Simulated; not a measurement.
Reactions of `N=CC1CO1`.

Isolated molecules relaxed with PBE0-D4/def2-TZVP; ΔE leaves out vibrations. CCSD(T)/CBS adds triple-zeta CCSD(T) − MP2 to the extrapolated MP2 energy (def2 sets, frozen cores). This one scheme is used for every species, atoms too. DFT in def2-TZVPP. No spin–orbit coupling; open shells (•) take unrestricted orbitals. Spin–orbit coupling would lower the free atoms: a little for C, O. One conformer a species, not always the lowest.

| reaction | CCSD(T)/CBS(def2) (eV) |
| --- | --- |
| `N=CC1CO1` + `C=N` → `C=NC=N` + `C1CO1` | ? |
| `N=CC1CO1` + CH₃SH → `CSC=N` + `C1CO1` | -0.02 |
| `N=CC1CO1` → `CCOC#N` | -0.74 |
| `N=CC1CO1` + H–F → `FC1CO1` + `C=N` | ? |
| `N=CC1CO1` + H₂S → `SC1CO1` + `C=N` | 0.44 |
| `N=CC1CO1` → 3 C• + 5 H• + N• + O• | ? |
| `N=CC1CO1` → `CC1=C(O)N1` | 1.57 |
| `N=CC1CO1` → `NC1CC1=O` | 0.21 |
| `N=CC1CO1` → `CC(=N)C=O` | -1.05 |

(1) Fill in the missing values. (Estimate.)

Largest T1 diagnostic: 0.014, for `CC(=N)C=O`.

Answers

(1) Computed: `N=CC1CO1` + `C=N` → `C=NC=N` + `C1CO1`: +0.08 eV; `N=CC1CO1` + H–F → `FC1CO1` + `C=N`: +0.59 eV; `N=CC1CO1` → 3 C• + 5 H• + N• + O•: +42.24 eV.

Wall times of runs on species here (2 to 10 atoms): PBE0-D4/def2-TZVPP single point (14 runs), 0.15 to 3.4 s each; PBE0-D4/def2-TZVP vibrational analysis (14 runs), 1.2 s to 2.9 min each. They ran on 2 to 4 threads of various AMD EPYC, Arm Neoverse and Intel Xeon processors (where recorded). Some hosts were shared, and the program was a development build.
